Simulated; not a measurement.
PtS (P4₂/mmc, No. 131) was calculated with PBE (PAW).

Numerical settings: plane-wave cutoff 500 eV, scalar-relativistic PAW data made under PBE.

Computed at the level's own relaxed cell.

Task: What does this level give for the volume per atom, equilibrium lattice constant a and lattice parameter c?

Result: 
- volume per atom: 19.06 Å³/atom
- equilibrium lattice constant a: 3.531 Å
- lattice parameter c: 6.112 Å

Spin–orbit coupling is not included.

Computed values are for the static lattice.

The result took roughly 100 core-seconds.

The program is a code for electronic structure.
